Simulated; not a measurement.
First ionisation energies of Al, Si, P, S, Cl in eV. Measured values are NIST's in pymatgen's periodic table, between the lowest fine-structure levels. Functionals: unnamed code, def2-TZVPD. High levels (AFQMC by cisd_afqmc): Al CCSD(T)/CBS(aug-cc-pV(T+d)Z,aug-cc-pV(Q+d)Z) + [FCI - CCSD(T)]/aug-cc-pV(Q+d)Z + core + X2C; Si CCSD(T)/CBS(aug-cc-pV(T+d)Z,aug-cc-pV(Q+d)Z) + [FCI - CCSD(T)]/aug-cc-pV(Q+d)Z + core + X2C; P CCSD(T)/CBS(aug-cc-pV(T+d)Z,aug-cc-pV(Q+d)Z) + [CCSDT(Q) - CCSD(T)]/aug-cc-pV(Q+d)Z + [FCI - CCSDT(Q)]/aug-cc-pV(T+d)Z + core + X2C; S CCSD(T)/CBS(aug-cc-pV(T+d)Z,aug-cc-pV(Q+d)Z) + [CCSDT(Q) - CCSD(T)]/aug-cc-pV(Q+d)Z + [FCI - CCSDT(Q)]/aug-cc-pV(T+d)Z + core + X2C; Cl CCSD(T)/CBS(aug-cc-pV(T+d)Z,aug-cc-pV(Q+d)Z) + [CCSDT(Q) - CCSD(T)]/aug-cc-pV(Q+d)Z + [FCI - CCSDT(Q)]/aug-cc-pV(D+d)Z + core + X2C. Open shells are spin-unrestricted; no spin-orbit coupling. CBS(X,Y): correlation extrapolated as X^-3, Hartree-Fock from the larger set. A bracket is a step between two methods taken in the basis named. Functionals run without relativity, which enters their misses. Double hybrids freeze cores in their MP2 part. 'core' is core correlation in cc-pwCVTZ (1s frozen past Ne), 'X2C' scalar relativity in cc-pVTZ-DK, both at CCSD(T). Full CI freezes restricted core orbitals, also for open shells; the composite that ends in it estimates full CI at the basis-set limit. For partners of very few electrons the exact lower level stands in for a higher one. The column CCSD(T)/CBS is the first term of each high level. The series is shown whole; no atom was dropped.

```tsv
atom	spins	measured	PBE	B3LYP	B2PLYP	PBE0	CCSD(T)/CBS	high level
Al	doublet to singlet	5.99	6.06	6.01	5.88	6.08	5.97	5.96
Si	triplet to doublet	8.15	8.19	8.11	8.01	8.22	8.15	8.15
P	quartet to triplet	10.49	10.48	10.38	10.33	10.53	10.52	10.52
S	triplet to quartet	10.36	10.43	10.56	10.31	10.41	10.34	10.35
Cl	doublet to triplet	12.97	12.98	13.07	12.89	12.96	12.99	12.99
```

### Question
Give each level's mean, mean absolute and median absolute error against the measured values, and its worst case.

### Answer
PBE: mean +0.04, mean absolute 0.04, median absolute 0.04, worst S (+0.07); B3LYP: mean +0.03, mean absolute 0.09, median absolute 0.10, worst S (+0.20); B2PLYP: mean -0.11, mean absolute 0.11, median absolute 0.11, worst P (-0.16); PBE0: mean +0.05, mean absolute 0.05, median absolute 0.05, worst Al (+0.09); CCSD(T)/CBS: mean +0.00, mean absolute 0.02, median absolute 0.02, worst P (+0.03); high level: mean +0.00, mean absolute 0.02, median absolute 0.02, worst Al (-0.03) eV.
